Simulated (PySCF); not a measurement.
**singlet CH2N+ at 4 levels**

Wanted: a comparison of 4 runs (SVWN5/def2-TZVPP, r2SCAN/def2-TZVPP, wB97M-V/def2-TZVPP, wB97X/def2-TZVPP) of singlet CH2N+. The job is set up through a Python script.

The results are computed with PySCF 2.14.0.

1 further run of the same task is left out (set aside as unsound or not needed). Runs told in other sessions of the task aren't counted.

### 1 The structure to begin with

CH2N+ has 4 atoms, charge +1, and is taken as a singlet. As SMILES of the parent species, `C=[N]`. Geometry: relaxed at GFN2-xTB. That shape belongs to the parent species and isn't relaxed for this state.

Bond lengths: C1–N2 1.214 Å, C1–H3 1.097 Å, C1–H4 1.097 Å. Angles: N2–C1–H3 123.9°, N2–C1–H4 123.9°, H3–C1–H4 112.2°.

### 2 A single-point energy at SVWN5/def2-TZVPP (run 1)

job.py

```python
from pyscf import gto, dft

mol = gto.M(
    atom='''
C    0.002710   0.001910  -0.000060
N    0.728320   0.589110   0.775720
H   -0.865040   0.458820  -0.492030
H    0.134020  -1.049840  -0.283630
''',
    max_memory=1860,
    spin=0,
    verbose=3,
    charge=1,
    basis='def2-tzvpp',
)

calc0 = dft.RKS(mol, xc='svwn')
calc0.grids.level = 5
calc0.conv_tol = 1e-10
calc0.kernel()
if not calc0.converged:
    calc0 = calc0.newton().run(calc0.mo_coeff, calc0.mo_occ)

etot = calc0.e_tot
print('E(%s) = %.9f' % ('SVWN5', etot))
```

Started as:

```sh
$ OMP_NUM_THREADS=1 python job.py
```

The log of the run:

```text
converged SCF energy = -92.8071038376474
E(SVWN5) = -92.807103838
```

It took 5.1 s on 1 thread of Arm Neoverse V1, shared host; peak memory 0.27 GiB.

### 3 The energy at r2SCAN/def2-TZVPP (run 2)

run.py

```python
from pyscf import gto, dft

molecule = gto.M(
    atom='C 0.002710 0.001910 -0.000060; N 0.728320 0.589110 0.775720; H -0.865040 0.458820 -0.492030; H 0.134020 -1.049840 -0.283630',
    charge=1,
    spin=0,
    basis='def2-tzvpp',
    verbose=3,
    max_memory=1860,
)

mf = dft.RKS(molecule)
mf.xc = 'r2scan'
mf.grids.level = 5
mf.conv_tol = 1e-10
mf.kernel()
if not mf.converged:
    mf = mf.newton().run(mf.mo_coeff, mf.mo_occ)

e_tot = mf.e_tot
print('E(%s) = %.9f' % ('R2SCAN', e_tot))
```

Started as:

```sh
$ OMP_NUM_THREADS=1 python run.py
```

The log of the run:

```text
converged SCF energy = -93.5704725210215
E(R2SCAN) = -93.570472521
```

Run time: 15 s. Hardware: 1 thread of Arm Neoverse V1, shared host; peak memory 0.47 GiB.

Run 3 isn't shown in full; the table further down has it.

### 4 A single-point energy at wB97X/def2-TZVPP (run 4)

run.py

```python
from pyscf import gto, dft

mol = gto.M(
    atom='''
C      0.005121     0.003609    -0.000113
N      1.376325     1.113257     1.465898
H     -1.634689     0.867044    -0.929802
H      0.253261    -1.983910    -0.535983
''',
    max_memory=1860,
    verbose=3,
    spin=0,
    charge=1,
    basis='def2-tzvpp',
    unit='bohr',
)

calc0 = dft.RKS(mol)
calc0.xc = 'wb97x'
calc0.conv_tol = 1e-10
calc0.grids.level = 5
calc0.kernel()
if not calc0.converged:
    calc0 = calc0.newton().run(calc0.mo_coeff, calc0.mo_occ)

etot = calc0.e_tot
print(f'total energy: {etot:.8f} hartree')
```

Started as:

```sh
$ OMP_NUM_THREADS=1 python run.py
```

The log of the run:

```text
converged SCF energy = -93.5987855065309
total energy: -93.59878551 hartree
```

Run time: 11 s. Hardware: 1 thread of Arm Neoverse V1, shared host; peak memory 0.42 GiB.

### 5 All runs side by side

```tsv
run	level	nlc grid	energy (Eh)	HOMO energy (eV)	LUMO energy (eV)	HOMO–LUMO gap (eV)	wall time
1	SVWN5/def2-TZVPP	–	-92.807104	-18.25	-14.99	3.27	5.1 s
2	r2SCAN/def2-TZVPP	–	-93.570473	-18.44	-14.59	3.85	15 s
3	wB97M-V/def2-TZVPP	1	-93.595263	-22.05	-10.94	11.10	30 s
4	wB97X/def2-TZVPP	–	-93.598786	-22.21	-10.98	11.23	11 s
```

### 6 Results

| quantity | value |
| --- | --- |
| run 4: total energy | -93.59879 Eh |
| run 4: HOMO energy | -22.21 eV |
| run 4: LUMO energy | -10.98 eV |
| run 4: HOMO–LUMO gap | 11.23 eV |

**Reading.** The HOMO–LUMO gap runs from 3.27 eV (SVWN5/def2-TZVPP) to 11.23 eV (wB97X/def2-TZVPP). Totals of different functionals can't be ranked against each other. All runs together took 62 s, the longest 30 s.
